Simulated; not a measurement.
Basis-set series for C2H2O2S. Total charge 0; spin multiplicity 1. The bonds changed during the relaxation, so this is another structure than the one it started from. Geometry: relaxed with PBE0-D4/def2-TZVP. It is one conformer, not always the lowest.

Z-matrix (Å, degrees):
```
C
C 1 1.444
S 1 1.637 2 116.9
O 1 1.323 2 115.8 3 171.8
O 2 1.286 1 117.8 3 66.4
H 4 0.969 1 107.6 2 -170.5
H 5 0.983 2 113.1 1 0.0
```

```tsv
functional	basis	functions	energy (Eh)	HOMO (eV)	LUMO (eV)
PBE0-D4	def2-SVP	84	-625.26906	-6.61	-2.55
PBE0-D4	def2-QZVPP	358	-625.69940	-6.85	-2.78
ωB97M-V	def2-SVP	84	-625.56157	-8.77	-0.27
ωB97M-V	def2-QZVPP	358	-625.99686	-9.07	-0.62
```

**Question.** Give the rows for def2-TZVPP. (Estimate.)

**Answer.** Computed: 
```tsv
functional	basis	functions	energy (Eh)	HOMO (eV)	LUMO (eV)
PBE0-D4	def2-TZVPP	194	-625.67524	-6.81	-2.73
ωB97M-V	def2-TZVPP	194	-625.97394	-9.03	-0.54
```

Wall-clock times of runs on this molecule (7 atoms): PBE0-D4/def2-SVP single point, 1.4 s; PBE0-D4/def2-TZVP vibrational analysis, 2.1 min. They ran on 2 threads of Arm Neoverse V1. The hosts were shared with other jobs. The program was a development build.
